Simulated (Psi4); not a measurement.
**C2H7Al (SMILES [CH3][AlH][CH3]) at HF/6-311++G(2d,2p) (density fitting, sweep point 8)**

Aim: the vertical ionisation energy of C2H7Al at HF/6-311++G(2d,2p) (density fitting, sweep point 8), from 2 runs. 

The results are computed with Psi4 1.11.

**1. The molecule**

C2H7Al: 10 atoms, total charge 0, spin state singlet. As SMILES, `[CH3][AlH][CH3]`. The coordinates come from a PBE0-D4/def2-TZVP relaxation.

Bond lengths: C1–Al2 1.954 Å, Al2–C3 1.954 Å, C1–H4 1.095 Å, C1–H5 1.092 Å, C1–H6 1.096 Å, Al2–H7 1.595 Å, C3–H8 1.093 Å, C3–H9 1.095 Å, C3–H10 1.096 Å. Some angles: C1–Al2–C3 121.2°, C1–Al2–H7 120.2°, C3–Al2–H7 118.5°, Al2–C1–H4 111.1°, Al2–C1–H5 113.4°, Al2–C1–H6 110.4°, Al2–C3–H8 113.4°, Al2–C3–H9 111.0°, Al2–C3–H10 110.5°, H4–C1–H5 108.0°.

**2. A single-point energy at HF/6-311++G(2d,2p) (density fitting, sweep point 8)**

File input.in:

```
memory 1600 MB

molecule {
  0 1
  C     -1.219100     0.923600    -0.783300
  Al     0.496800     0.021800    -0.536400
  C      0.903900    -0.949000     1.109700
  H     -2.054000     0.233200    -0.621200
  H     -1.337000     1.368500    -1.773800
  H     -1.340300     1.723700    -0.043600
  H      1.605700     0.078800    -1.681200
  H      0.069000    -0.980000     1.814000
  H      1.201900    -1.980900     0.894300
  H      1.756300    -0.490900     1.624500
  units angstrom
  symmetry c1
}

set basis 6-311++G(2d,2p)
set reference rhf
set puream true
set scf_type df

energy('scf')
```

Run with:

```
$ psi4 input.in input.out -n 1
```

input.out:

```text
[...]
  Running in c1 symmetry.
[...]
  Nuclear repulsion =   96.450436935966493
[...]
  Multiplicity = 1
[...]
  Nalpha       = 16
  Nbeta        = 16
[...]
    Number of basis functions: 159
[...]
   @DF-RHF iter   1:  -321.56108706119682   -8.65162e-01   3.79383e-03 DIIS/ADIIS
[...]
   @DF-RHF iter   7:  -321.76042327688617   -1.08035e-07   2.97571e-07 DIIS
[...]
    Orbital Energies [Eh]
    ---------------------
    Doubly Occupied:
       1A    -58.449554     2A    -11.186353     3A    -11.185882
       4A     -4.862586     5A     -3.179110     6A     -3.176053
       7A     -3.175864     8A     -0.921164     9A     -0.909761
      10A     -0.545885    11A     -0.537913    12A     -0.533266
      13A     -0.531064    14A     -0.527295    15A     -0.405131
      16A     -0.397468
[...]
  @DF-RHF Final Energy:  -321.76042327688617
   => Energetics <=
    Nuclear Repulsion Energy =             96.4504369359664935
    One-Electron Energy =                -635.3730534533472110
    Two-Electron Energy =                 217.1621932404944744
    Total Energy =                       -321.7604232768861721
[...]
 Multipole Moments:
 ------------------------------------------------------------------------------------
     Multipole            Electronic (a.u.)      Nuclear  (a.u.)        Total (a.u.)
 ------------------------------------------------------------------------------------
 L = 1.  Multiply by 2.5417464519 to convert [e a0] to [Debye]
 Dipole X            :          1.3128766           -1.4775832           -0.1647066
 Dipole Y            :          0.0790415           -0.0876992           -0.0086577
 Dipole Z            :         -1.5372431            1.7012199            0.1639768
 Magnitude           :                                                    0.2325761
[...]
```

It took 5.1 s on 1 thread of Intel Xeon Platinum 8259CL at 2.50GHz (Skylake/Cascade Lake), shared host; peak memory 0.35 GiB.

**3. The doublet cation, same level**

File c2h7al.dat:

```
memory 1600 mb

molecule mol {
  1 2
  C     -1.219100     0.923600    -0.783300
  Al     0.496800     0.021800    -0.536400
  C      0.903900    -0.949000     1.109700
  H     -2.054000     0.233200    -0.621200
  H     -1.337000     1.368500    -1.773800
  H     -1.340300     1.723700    -0.043600
  H      1.605700     0.078800    -1.681200
  H      0.069000    -0.980000     1.814000
  H      1.201900    -1.980900     0.894300
  H      1.756300    -0.490900     1.624500
  symmetry c1
}

set {
  basis     6-311++G(2d,2p)
  reference uhf
  puream    true
  scf_type  df
  maxiter   100
}

e, wfn = energy('hf', return_wfn=True)
print_variables()
```

Run with:

```
$ psi4 -n 1 c2h7al.dat c2h7al.out
```

c2h7al.out:

```text
[...]
  Running in c1 symmetry.
[...]
  Nuclear repulsion =   96.450436935966493
[...]
  Multiplicity = 2
[...]
  Nalpha       = 16
  Nbeta        = 15
[...]
    Number of basis functions: 159
[...]
   @DF-UHF iter   1:  -321.18741663715053   -4.91491e-01   3.59487e-03 ADIIS/DIIS
[...]
   @DF-UHF iter  13:  -321.39858855503832    2.55795e-10   9.84414e-07 DIIS
[...]
   @S^2 Observed:                7.883020460E-01
[...]
    Orbital Energies [Eh]
    ---------------------
    Alpha Occupied:
       1A    -58.720397     2A    -11.400829     3A    -11.399974
       4A     -5.132007     5A     -3.450838     6A     -3.446269
       7A     -3.442717     8A     -1.131190     9A     -1.117153
      10A     -0.904839    11A     -0.743609    12A     -0.735718
      13A     -0.732475    14A     -0.728102    15A     -0.692451
      16A     -0.622999
    Alpha Virtual:
      17A     -0.142004    18A     -0.100512    19A     -0.079772
      20A     -0.076567    21A     -0.049354    22A     -0.048527
      23A     -0.034909    24A     -0.029254    25A     -0.026867
[...]
  @DF-UHF Final Energy:  -321.39858855503832
   => Energetics <=
    Nuclear Repulsion Energy =             96.4504369359664935
    One-Electron Energy =                -627.9228360578883894
    Two-Electron Energy =                 210.0738105668835658
    Total Energy =                       -321.3985885550382591
  UHF NO Occupations:
  HONO-2 :   14  A 1.9951067
  HONO-1 :   15  A 1.9860224
[...]
 Multipole Moments:
 ------------------------------------------------------------------------------------
     Multipole            Electronic (a.u.)      Nuclear  (a.u.)        Total (a.u.)
 ------------------------------------------------------------------------------------
 L = 1.  Multiply by 2.5417464519 to convert [e a0] to [Debye]
 Dipole X            :          2.3328111           -1.4775832            0.8552279
 Dipole Y            :          0.1243751           -0.0876992            0.0366759
 Dipole Z            :         -2.5744669            1.7012199           -0.8732470
 Magnitude           :                                                    1.2228329
[...]
```

Wall time 5.7 s (1 thread of Intel Xeon Platinum 8259CL at 2.50GHz (Skylake/Cascade Lake), shared host); peak memory 0.35 GiB.

**4. Results**

Level: HF/6-311++G(2d,2p) (density fitting, sweep point 8).

| quantity | value |
| --- | --- |
| singlet C2H7Al: total energy | -321.76042 Eh |
| singlet C2H7Al: dipole moment | 0.59 D |
| singlet C2H7Al: HOMO energy | -10.82 eV |
| singlet C2H7Al: LUMO energy | 1.02 eV |
| singlet C2H7Al: HOMO–LUMO gap | 11.84 eV |
| doublet cation: total energy | -321.39859 Eh |
| doublet cation: HOMO energy (highest over α and β) | -15.40 eV |
| doublet cation: LUMO energy (lowest over α and β) | -8.74 eV |
| doublet cation: ⟨S²⟩ | 0.788 |
| vertical ionisation energy (to the doublet cation) | 9.846 eV |

In words: The vertical ionisation energy comes to 9.85 eV (227 kcal/mol). The negative HOMO energy of the first species, 10.82 eV, lies 0.97 eV above that difference.
